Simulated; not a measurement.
1T (CdI2-type) TaSe2, treated with LDA (plane waves, PAW).

Run with plane-wave cutoff 520 eV, 18×18×10 k mesh (along the axes of the cell as run), Fermi–Dirac smearing 0.05 eV, scalar-relativistic PAW data made under PBE.

Response to compression and expansion:

Shape and atoms are relaxed at each volume.

```json
[
 {"V (Å³/atom)": "19.596", "P (GPa)": "2.24", "c (Å)": "5.952", "a (Å)": "3.377"},
 {"V (Å³/atom)": "20.004", "P (GPa)": "1.00", "c (Å)": "6.024", "a (Å)": "3.392"},
 {"V (Å³/atom)": "20.413", "P (GPa)": "0.00", "c (Å)": "6.102", "a (Å)": "3.404"},
 {"V (Å³/atom)": "20.821", "P (GPa)": "-0.77", "c (Å)": "6.187", "a (Å)": "3.414"},
 {"V (Å³/atom)": "21.229", "P (GPa)": "-1.33", "c (Å)": "6.278", "a (Å)": "3.422"}
]
```

Note: the relaxation could not lower the start's symmetry, so the cell can be a saddle point above a distorted one.
